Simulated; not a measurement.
Spinel ZnGa₂O₄ was calculated with PBE-D3(BJ) (plane waves, PAW).

Run with plane-wave cutoff 520 eV, 8×8×8 k mesh, Fermi–Dirac smearing 0.01 eV, scalar-relativistic PAW data made under PBE.

Cell (relaxed at this level):

```cif
data_Ga4O8Zn2
_chemical_formula_sum 'Zn2 Ga4 O8'
_space_group_name_H-M_alt 'P 1'
_space_group_IT_number 1
_cell_length_a 5.93625
_cell_length_b 5.93625
_cell_length_c 5.93625
_cell_angle_alpha 60.000
_cell_angle_beta 60.000
_cell_angle_gamma 60.000
loop_
_space_group_symop_operation_xyz
  'x, y, z'
loop_
_atom_site_label
_atom_site_type_symbol
_atom_site_fract_x
_atom_site_fract_y
_atom_site_fract_z
_atom_site_occupancy
Zn1 Zn 0.00000 0.00000 0.00000 1
Zn2 Zn 0.25000 0.25000 0.25000 1
Ga1 Ga 0.62500 0.12500 0.62500 1
Ga2 Ga 0.12500 0.62500 0.62500 1
Ga3 Ga 0.62500 0.62500 0.12500 1
Ga4 Ga 0.62500 0.62500 0.62500 1
O1 O 0.38635 0.84094 0.38635 1
O2 O 0.40906 0.86365 0.86365 1
O3 O 0.38635 0.38635 0.84094 1
O4 O 0.86365 0.40906 0.86365 1
O5 O 0.38635 0.38635 0.38635 1
O6 O 0.86365 0.86365 0.86365 1
O7 O 0.84094 0.38635 0.38635 1
O8 O 0.86365 0.86365 0.40906 1
```

### Question
Estimate the bulk modulus B0, band gap, smallest direct gap on the k points sampled and pressure derivative B′ of the bulk modulus that the calculation returns.

### Answer

bulk modulus B0: 177 GPa
band gap: 2.46 eV (indirect)
smallest direct gap on the k points sampled: 2.64 eV
pressure derivative B′ of the bulk modulus: 4.5

Note: the bulk modulus comes from volumes at which shape and atoms were relaxed.

Spin–orbit coupling is not included.

Static lattice: no zero-point or thermal effects.
